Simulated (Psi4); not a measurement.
# UMP3/aug-cc-pVDZ run of CH4FSi (SMILES C[SiH]F)

What is the vertical doublet–quartet gap of CH4FSi at UMP3/aug-cc-pVDZ? Input form: a Python script.

The calculation is run with Psi4 1.11.

1 further run of the same task is left out (set aside as unsound or not needed). Runs told in other sessions of the task aren't counted.

### Step 1. Starting point

CH4FSi: 7 atoms, total charge 0, spin state doublet. As SMILES, `C[SiH]F`. Geometry: relaxed at PBE0-D4/def2-TZVP.

Bond lengths: C1–Si2 1.864 Å, Si2–F3 1.609 Å, C1–H4 1.091 Å, C1–H5 1.093 Å, C1–H6 1.094 Å, Si2–H7 1.494 Å. Angles: C1–Si2–F3 108.7°, C1–Si2–H7 111.7°, F3–Si2–H7 106.7°, Si2–C1–H4 111.5°, Si2–C1–H5 109.9°, Si2–C1–H6 110.0°, H4–C1–H5 108.4°, H4–C1–H6 108.5°, H5–C1–H6 108.5°.

### Step 2. The energy at UMP3/aug-cc-pVDZ

Contents of run.py:

```python
import psi4

psi4.set_memory(2200000000)
psi4.set_num_threads(1)
psi4.core.set_output_file('output.dat', False)

molecule = psi4.geometry("""
0 2
C     -0.653500     0.389500    -0.298000
Si     0.917400    -0.594100    -0.104100
F      0.640700    -1.812800     0.909600
H     -1.444900    -0.207800    -0.754100
H     -0.470200     1.260900    -0.931700
H     -1.000700     0.738300     0.679600
H      2.011300     0.226000     0.498700
units angstrom
symmetry c1
""")

psi4.set_options({
    'basis': 'aug-cc-pVDZ',
    'reference': 'uhf',
    'puream': True,
    'e_convergence': 1e-09,
    'd_convergence': 1e-08,
    'scf_type': 'pk',
    'num_frozen_docc': 7,
    'maxiter': 100,
    'mp_type': 'conv',
})

e, wfn = psi4.energy("mp3", return_wfn=True)
print(f'mp3 energy: {e:.10f} Eh')
for k, v in sorted(psi4.core.scalar_variables().items()):
    print(f'{k:45s} {v:18.10f}')
```

On the command line:

```sh
$ python run.py
```

output.dat, shortened:

```text
[...]
  Running in c1 symmetry.
[...]
  Nuclear repulsion =  106.882451970993884
[...]
  Multiplicity = 2
[...]
  Nalpha       = 17
  Nbeta        = 16
[...]
    Number of basis functions: 109
[...]
   @UHF iter   1:  -428.48759171179790   -7.14834e-01   4.28520e-03 DIIS/ADIIS
[...]
   @UHF iter  13:  -428.60841126835555   -2.31353e-11   8.25038e-09 DIIS
[...]
   @S^2 Observed:                7.530059551E-01
[...]
    Orbital Energies [Eh]
    ---------------------
    Alpha Occupied:
       1A    -68.835299     2A    -26.292107     3A    -11.230489
       4A     -6.177662     5A     -4.288894     6A     -4.281753
       7A     -4.279916     8A     -1.586456     9A     -0.967741
      10A     -0.757627    11A     -0.666172    12A     -0.661116
      13A     -0.610232    14A     -0.574939    15A     -0.563212
      16A     -0.471927    17A     -0.338125
    Alpha Virtual:
      18A      0.035285    19A      0.050148    20A      0.052277
      21A      0.055527    22A      0.080156    23A      0.081905
      24A      0.086341    25A      0.137117    26A      0.147607
[...]
  @UHF Final Energy:  -428.60841126835555
   => Energetics <=
    Nuclear Repulsion Energy =            106.8824519709938841
    One-Electron Energy =                -806.3137053488633228
    Two-Electron Energy =                 270.8228421095138856
    Total Energy =                       -428.6084112683555531
  UHF NO Occupations:
  HONO-2 :   15  A 1.9998420
  HONO-1 :   16  A 1.9988246
  HONO-0 :   17  A 1.0000000
  LUNO+0 :   18  A 0.0011754
  LUNO+1 :   19  A 0.0001580
[...]
 Multipole Moments:
 ------------------------------------------------------------------------------------
     Multipole            Electronic (a.u.)      Nuclear  (a.u.)        Total (a.u.)
 ------------------------------------------------------------------------------------
 L = 1.  Multiply by 2.5417464519 to convert [e a0] to [Debye]
 Dipole X            :          2.5304706           -2.7379416           -0.2074710
 Dipole Y            :         -4.9671736            5.5794419            0.6122683
 Dipole Z            :          1.4216742           -1.7976210           -0.3759467
 Magnitude           :                                                    0.7478319
[...]
	SCS-MP2 Total Energy (a.u.)        :  -429.04677458958446
	SOS-MP2 Total Energy (a.u.)        :  -429.04450694612063
[...]
	SOS-PI-MP2 Total Energy (a.u.)     :  -429.07805276748718
[...]
	MP2 Total Energy (a.u.)            :  -429.05130987651216
[...]
	SCS-MP3 Total Energy (a.u.)        :  -429.05275530820796
[...]
	MP3 Total Energy (a.u.)            :  -429.07523275100618
[...]
```

Run time: 43 s. Hardware: 1 thread of AMD EPYC 7R43 (Zen 3), shared host; peak memory 1.3 GiB.

### Step 3. The quartet

Contents of ch4fsi.xyz:

```xyz
7
CH4FSi
C     -0.653500     0.389500    -0.298000
Si     0.917400    -0.594100    -0.104100
F      0.640700    -1.812800     0.909600
H     -1.444900    -0.207800    -0.754100
H     -0.470200     1.260900    -0.931700
H     -1.000700     0.738300     0.679600
H      2.011300     0.226000     0.498700
```

Contents of job.py:

```python
import psi4

psi4.set_memory(2200000000)
psi4.set_num_threads(1)
psi4.set_output_file('run.log', False)

with open('ch4fsi.xyz') as f:
    atoms = ''.join(f.readlines()[2:])
geom = psi4.geometry('0 4\n' + atoms + 'symmetry c1')

psi4.set_options({
    'basis': 'aug-cc-pVDZ',
    'reference': 'uhf',
    'puream': True,
    'e_convergence': 1e-09,
    'd_convergence': 1e-08,
    'scf_type': 'pk',
    'num_frozen_docc': 7,
    'maxiter': 100,
    'mp_type': 'conv',
})

result = psi4.energy("mp3")
print(f'mp3 energy: {result:.10f} Eh')
```

On the command line:

```sh
$ python job.py
```

run.log, shortened:

```text
[...]
  Running in c1 symmetry.
[...]
  Nuclear repulsion =  106.882451970993884
[...]
  Multiplicity = 4
[...]
  Nalpha       = 18
  Nbeta        = 15
[...]
    Number of basis functions: 109
[...]
   @UHF iter   1:  -428.18581230528059   -4.13054e-01   4.03517e-03 ADIIS/DIIS
[...]
   @UHF iter  29:  -428.31708884227572   -1.05672e-10   7.32040e-09 DIIS
[...]
   @S^2 Observed:                3.778848834E+00
[...]
  @UHF Final Energy:  -428.31708884227572
   => Energetics <=
    Nuclear Repulsion Energy =            106.8824519709938841
    One-Electron Energy =                -804.7192008774698024
    Two-Electron Energy =                 269.5196600642001954
    Total Energy =                       -428.3170888422757230
  UHF NO Occupations:
  HONO-2 :   16  A 1.0000000
  HONO-1 :   17  A 1.0000000
  HONO-0 :   18  A 1.0000000
  LUNO+0 :   19  A 0.0125684
  LUNO+1 :   20  A 0.0007884
[...]
 Multipole Moments:
 ------------------------------------------------------------------------------------
     Multipole            Electronic (a.u.)      Nuclear  (a.u.)        Total (a.u.)
 ------------------------------------------------------------------------------------
 L = 1.  Multiply by 2.5417464519 to convert [e a0] to [Debye]
 Dipole X            :          1.5066446           -2.7379416           -1.2312970
 Dipole Y            :         -4.7125463            5.5794419            0.8668956
 Dipole Z            :          2.0264974           -1.7976210            0.2288764
 Magnitude           :                                                    1.5231496
[...]
	SCS-MP2 Total Energy (a.u.)        :  -428.74936408045960
	SOS-MP2 Total Energy (a.u.)        :  -428.74431738581075
[...]
	SOS-PI-MP2 Total Energy (a.u.)     :  -428.77718111992885
[...]
	MP2 Total Energy (a.u.)            :  -428.75945746975725
[...]
	SCS-MP3 Total Energy (a.u.)        :  -428.75499204089431
[...]
	MP3 Total Energy (a.u.)            :  -428.78196931149620
[...]
```

The script printed:

```text
mp3 energy: -428.7819693115 Eh
```

It took 46 s on 1 thread of AMD EPYC 7R43 (Zen 3), shared host; peak memory 1.4 GiB.

### Step 4. Results

At UMP3/aug-cc-pVDZ, 7 core orbitals frozen:

| quantity | value |
| --- | --- |
| doublet: total energy | -429.07523 Eh |
| doublet: HOMO energy (Hartree–Fock orbitals) (highest over α and β) | -9.20 eV |
| doublet: LUMO energy (Hartree–Fock orbitals) (lowest over α and β) | 0.77 eV |
| doublet: correlation energy (7 core orbitals frozen) | -466.8 mEh |
| doublet: ⟨S²⟩ of the reference determinant | 0.753 |
| quartet: total energy | -428.78197 Eh |
| quartet: HOMO energy (Hartree–Fock orbitals) (highest over α and β) | -3.68 eV |
| quartet: correlation energy (7 core orbitals frozen) | -464.9 mEh |
| quartet: ⟨S²⟩ of the reference determinant | 3.779 |
| vertical energy of the quartet above the doublet | 7.980 eV |

In words: At this shape the quartet lies 7.98 eV (770 kJ/mol) above the doublet.
